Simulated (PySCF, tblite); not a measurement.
Isomers of C7H6N2, one GFN2-xTB conformer each. Single-point energies are computed at PBE0/pcSseg-1 (PySCF, gas phase, no added dispersion term), electronic only.

**Question.** Rank them by PBE0/pcSseg-1 energy, lowest first (kJ/mol).
A. `N#CC1(C#N)CC12CC2`
B. `[H]/N=C1\Cc2cnccc21`
C. ABN, `N#Cc1ccc(N)cc1`
D. `[CH:1]#[C:2]/[C:3]([C:4]#[N:5])=[N:6]\[CH:7]1[CH2:8][CH2:9]1` with C3–N6–C7–C8 147°
E. `C1=CC2=CN=CN2C=C1`

**Answer.** C (0.0), E (5.2), B (141.8), A (271.7), D (380.9).

As drawn, the lowest has an aromatic ring and an N–H bond, which the highest lacks; the highest has a three-membered ring, a C≡C bond and a C=N bond, which the lowest lacks. Neighbours about 10 kJ/mol apart or less (N#Cc1ccc(N)cc1 and c1ccn2cncc2c1) can change places with a better method, another conformer or zero-point energy. GFN2-xTB itself gives, in the same order: 132.2, 0.0, 192.3, 353.3, 424.3. GFN2-xTB puts c1ccn2cncc2c1 lowest instead; measured from each level's own lowest isomer, the values differ by up to 132.2 kJ/mol (N#Cc1ccc(N)cc1: 132.2 against 0.0).

**Question.** Which frontier levels, dipoles and rotational constants go with these structures?

**Answer.** 
```json
{"SMILES": "N#Cc1ccc(N)cc1", "HOMO (eV, PBE0/pcSseg-1)": "-6.48", "LUMO (eV)": "-0.92", "dipole (D)": "7.05", "A, B, C (MHz)": "5627, 1009, 856.1"}
{"SMILES": "c1ccn2cncc2c1", "HOMO (eV, PBE0/pcSseg-1)": "-5.86", "LUMO (eV)": "-1.14", "dipole (D)": "3.43", "A, B, C (MHz)": "4114, 1708, 1207"}
{"SMILES": "[H]/N=C1\\Cc2cnccc21", "HOMO (eV, PBE0/pcSseg-1)": "-7.49", "LUMO (eV)": "-1.81", "dipole (D)": "2.16", "A, B, C (MHz)": "4024, 1455, 1076"}
{"SMILES": "N#CC1(C#N)CC12CC2", "HOMO (eV, PBE0/pcSseg-1)": "-8.77", "LUMO (eV)": "-0.42", "dipole (D)": "5.30", "A, B, C (MHz)": "2088, 1640, 1142"}
{"SMILES": "C#C/C(C#N)=N\\C1CC1", "HOMO (eV, PBE0/pcSseg-1)": "-7.80", "LUMO (eV)": "-2.40", "dipole (D)": "5.40", "A, B, C (MHz)": "2703, 1068, 814.1"}
```

**Question.** What happens when harmonic zero-point energies from GFN2-xTB frequencies are added?

**Answer.** 
| SMILES | ZPE (kJ/mol) | electronic (kJ/mol) | with ZPE (kJ/mol) |
| --- | --- | --- | --- |
| N#Cc1ccc(N)cc1 | 293.8 | 0.0 | 0.0 |
| c1ccn2cncc2c1 | 300.0 | 5.2 | 11.5 |
| [H]/N=C1\Cc2cnccc21 | 295.6 | 141.8 | 143.6 |
| N#CC1(C#N)CC12CC2 | 290.2 | 271.7 | 268.1 |
| C#C/C(C#N)=N\C1CC1 | 284.0 | 380.9 | 371.1 |

The zero-point energies span 16.0 kJ/mol. The order is unchanged.

Wall-clock times with 15 atoms in the input, where recorded: PBE0/pcSseg-1 NMR shielding in PySCF (5 runs), 23 s to 1.8 min each. They ran on one thread of Arm Neoverse N1 or Intel Xeon at 2.5 GHz (where recorded). The times give a sense of scale. Some hosts were shared with other jobs.
